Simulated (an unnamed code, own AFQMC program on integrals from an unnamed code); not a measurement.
# BSiH (triplet): quantum Monte Carlo beside coupled cluster, cc-pVTZ, part 2 of 2

unnamed code, Gaussian basis, and an in-house AFQMC program on its integrals; all values are calculated; cc-pVTZ, frozen cores. The steps go on from the part before.

## Step 10: Phaseless AFQMC, CISD trial on UHF

It reads the integrals that the CCSD(T) run on this determinant wrote.

Launch:

```sh
$ afqmc ham --method phaseless --trial cisd --walkers 1400 --populations 20 --least-time 60 --time-step 0.005 --steps-per-block 50 --equilibration-blocks 28 --max-blocks 4000 --target-error 0.00017 --factor-cut 1e-05 --start spin_pure --seed 545 --release-times 0.24,0.5,1,1.5 --release-step 0.02 --release-every 3 --taylor-order 6
```

Output:

```text
orbitals 72  electrons 5 3  factors 457 of 463
reference energy -314.01178969 Eh
CCSD correlation -0.19230122 Eh in 15 cycles, weight of the determinant in the CISD state 0.8148
energy of the start -314.196902 Eh
 block  time / (1/Eh)  mean weight  energy / Eh
     1     0.250  0.9996  -314.198255
     2     0.500  0.9996  -314.201261
     3     0.750  1.0000  -314.204092
     4     1.000  1.0000  -314.206449
     5     1.250  1.0000  -314.208510
     6     1.500  1.0000  -314.209207
     7     1.750  0.9999  -314.210465
     8     2.000  1.0002  -314.211236
     9     2.250  1.0002  -314.212322
    10     2.500  1.0007  -314.213532
    11     2.750  0.9998  -314.213925
    16     4.000  1.0000  -314.216448
    21     5.250  1.0001  -314.217329
    26     6.500  1.0005  -314.217040
    31     7.750  1.0006  -314.218201
    36     9.000  0.9994  -314.216783
    41    10.250  0.9998  -314.218105
    46    11.500  0.9995  -314.215944
    51    12.750  1.0003  -314.217436
    56    14.000  1.0000  -314.216569
    61    15.250  0.9999  -314.216922
    66    16.500  1.0005  -314.218157
    71    17.750  1.0002  -314.217138
    76    19.000  1.0002  -314.217307
    81    20.250  0.9996  -314.215833
    86    21.500  1.0005  -314.217219
    91    22.750  1.0001  -314.216329
    96    24.000  1.0002  -314.216225
   101    25.250  0.9994  -314.214994
   106    26.500  1.0000  -314.216050
   111    27.750  1.0004  -314.215096
   116    29.000  0.9992  -314.215859
   121    30.250  1.0000  -314.215966
   126    31.500  0.9997  -314.216025
   131    32.750  1.0002  -314.217399
   136    34.000  0.9996  -314.215219
   141    35.250  1.0004  -314.217972
   146    36.500  0.9994  -314.216121
   151    37.750  1.0002  -314.217347
   156    39.000  0.9997  -314.214728
   161    40.250  1.0001  -314.214494
   166    41.500  1.0001  -314.215599
   171    42.750  1.0004  -314.216213
   176    44.000  0.9999  -314.217598
   181    45.250  0.9999  -314.216784
   186    46.500  0.9994  -314.217267
   191    47.750  1.0004  -314.216671
   196    49.000  1.0006  -314.218456
   201    50.250  0.9996  -314.217707
   206    51.500  1.0004  -314.215332
   211    52.750  1.0000  -314.218378
   216    54.000  1.0001  -314.215719
   221    55.250  0.9999  -314.216025
   226    56.500  1.0003  -314.215971
   231    57.750  0.9998  -314.215984
   236    59.000  1.0002  -314.215224
error from the spread of 20 populations
released: time / (1/Eh)  energy / Eh  error  mean overlap
  0.24  -314.216364  0.000644  0.9997
  0.50  -314.217303  0.000131  1.0013
  1.00  -314.218012  0.000243  1.0036
  1.50  -314.236726  0.018446  1.0021
energy -314.216574 +/- 0.000134 Eh
```

Energy -8550.2686 ± 0.0037 eV. Caveats: constraint bias not in the error.

## Step 11: Phaseless AFQMC, single-determinant trial on UHF

It reads the integrals that the CCSD(T) run on this determinant wrote.

Launch:

```sh
$ afqmc ham --method phaseless --trial hf --walkers 1400 --populations 20 --least-time 40 --time-step 0.005 --steps-per-block 20 --equilibration-blocks 112 --max-blocks 4000 --target-error 0.0008500000000000001 --factor-cut 1e-05 --start spin_pure --seed 6743 --taylor-order 6
```

Output:

```text
orbitals 72  electrons 5 3  factors 457 of 463
reference energy -314.01178969 Eh
CCSD correlation -0.19230122 Eh in 15 cycles, weight of the determinant in the CISD state 0.8148
energy of the start -314.015510 Eh
 block  time / (1/Eh)  mean weight  energy / Eh
     1     0.100  1.0001  -314.045818
     2     0.200  1.0007  -314.069260
     3     0.300  1.0009  -314.088994
     4     0.400  1.0010  -314.104271
     5     0.500  1.0008  -314.117245
     6     0.600  1.0007  -314.127906
     7     0.700  1.0005  -314.138890
     8     0.800  1.0002  -314.148424
     9     0.900  1.0012  -314.156627
    10     1.000  1.0004  -314.161101
    19     1.900  1.0001  -314.190504
    28     2.800  0.9998  -314.204253
    37     3.700  1.0000  -314.205632
    46     4.600  0.9995  -314.206556
    55     5.500  0.9995  -314.215694
    64     6.400  0.9996  -314.214539
    73     7.300  0.9998  -314.219944
    82     8.200  0.9999  -314.216128
    91     9.100  1.0000  -314.217625
   100    10.000  0.9996  -314.219705
   109    10.900  1.0005  -314.215040
   118    11.800  1.0003  -314.210638
   127    12.700  0.9995  -314.208925
   136    13.600  0.9997  -314.212409
   145    14.500  1.0000  -314.217954
   154    15.400  0.9997  -314.217120
   163    16.300  1.0003  -314.215899
   172    17.200  1.0004  -314.209943
   181    18.100  0.9999  -314.211563
   190    19.000  0.9999  -314.222899
   199    19.900  1.0003  -314.217409
   208    20.800  0.9995  -314.210426
   217    21.700  1.0004  -314.209773
   226    22.600  0.9991  -314.214259
   235    23.500  1.0003  -314.210710
   244    24.400  0.9997  -314.209983
   253    25.300  1.0000  -314.209680
   262    26.200  0.9999  -314.214602
   271    27.100  0.9998  -314.213874
   280    28.000  1.0003  -314.215549
   289    28.900  1.0001  -314.211061
   298    29.800  0.9998  -314.211897
   307    30.700  1.0000  -314.218787
   316    31.600  1.0002  -314.213663
   325    32.500  1.0005  -314.207916
   334    33.400  1.0000  -314.211571
   343    34.300  1.0001  -314.210335
   352    35.200  1.0004  -314.214391
   361    36.100  1.0000  -314.209815
error from the spread of 20 populations
energy -314.213065 +/- 0.000784 Eh
```

Energy -8550.1731 ± 0.0213 eV. Caveats: constraint bias not in the error.

## Step 12: All levels side by side

On the UHF determinant, counted from CCSDT(Q) (a yardstick, not exact):

```csv
level,energy (eV),from CCSDT(Q) (kcal/mol),statistical error (kcal/mol)
HF,-8544.6961,+130.02,
MP2,-8548.7948,+35.51,
CCSD,-8549.9289,+9.35,
CCSD(T),-8550.2376,+2.23,
CCSDT(Q),-8550.3345,0.00,
"Phaseless AFQMC, CISD trial, step 0.005, 1400 walkers",-8550.2686,+1.52,0.08
"Phaseless AFQMC, single-determinant trial, step 0.005, 1400 walkers",-8550.1731,+3.72,0.49
```

The functionals' totals stand on their own zeros and serve differences with other points: PBE -8559.209 eV; r2SCAN -8563.101 eV; PBE0 -8559.920 eV; B3LYP -8564.906 eV; wB97M-V -8563.204 eV; B2PLYP -8560.142 eV.

## Step 13: What came out

The summary covers parts 1 to 2.

| quantity | value |
| --- | --- |
| CCSD(T) on UHF from CCSDT(Q) | +2.23 kcal/mol |
| Phaseless AFQMC, CISD trial on UHF from CCSDT(Q) | +1.52 ± 0.08 kcal/mol |
| Phaseless AFQMC, single-determinant trial on UHF from CCSDT(Q) | +3.72 ± 0.49 kcal/mol |

In words: On UHF the phaseless walk with the CISD trial lies +1.52 kcal/mol from CCSDT(Q), 18 times its error bar. A single-determinant trial moves the result by +2.20 kcal/mol. Error bars are statistical and leave out the constraint, the time step and what remains of the start.
